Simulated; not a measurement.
`C#CS(=O)(=O)O`, 8 atoms. Total charge 0; spin multiplicity 1. All runs use 4 threads of an Arm Neoverse V1 on a shared host. Correlated methods freeze the cores.

Task: How many basis functions does each run have, and how long does it take? direct RPA on PBE orbitals/def2-TZVPP energy; RKS PBE-QIDH (frozen core)/def2-TZVPP energy; RKS LC-ωPBE/def2-TZVPP energy; RKS HSE06 (plane-wave form)-D4/def2-TZVPP energy; RKS PBE0-D4/def2-QZVPP energy; RKS ωB97M-V/def2-SVP energy; RKS ωB97M-V/def2-TZVPP energy and forces; RHF-CCSD(T)/def2-SVP energy; RKS ωB97M-V/def2-QZVPP energy; RHF-CCSD(T)/def2-TZVPP energy; RHF-MP2/def2-QZVPP energy; RKS PBE0-D4/def2-SVP energy. (Best estimate.)

Result: Computed: Other jobs shared the machine, so times are rough.

| level | job | functions | wall time | peak host memory (GiB) |
| --- | --- | --- | --- | --- |
| RKS PBE0-D4/def2-SVP | energy | 98 | 0.9 s | 0.48 |
| RKS LC-ωPBE/def2-TZVPP | energy | 225 | 2.1 s | 0.48 |
| RKS HSE06 (plane-wave form)-D4/def2-TZVPP | energy | 225 | 2.6 s | 0.55 |
| RKS ωB97M-V/def2-SVP | energy | 98 | 4 s | 0.48 |
| direct RPA on PBE orbitals/def2-TZVPP | energy | 225 | 4.1 s | 0.49 |
| RHF-CCSD(T)/def2-SVP | energy | 98 | 4.3 s | 0.48 |
| RKS PBE-QIDH (frozen core)/def2-TZVPP | energy | 225 | 4.6 s | 0.56 |
| RKS PBE0-D4/def2-QZVPP | energy | 415 | 6 s | 1.3 |
| RKS ωB97M-V/def2-TZVPP | energy and forces | 225 | 8.5 s | 0.74 |
| RKS ωB97M-V/def2-QZVPP | energy | 415 | 14 s | 1.6 |
| RHF-MP2/def2-QZVPP | energy | 415 | 15 s | 2.1 |
| RHF-CCSD(T)/def2-TZVPP | energy | 225 | 120 s | 4 |

LC-ωPBE has ω = 0.4 bohr⁻¹.
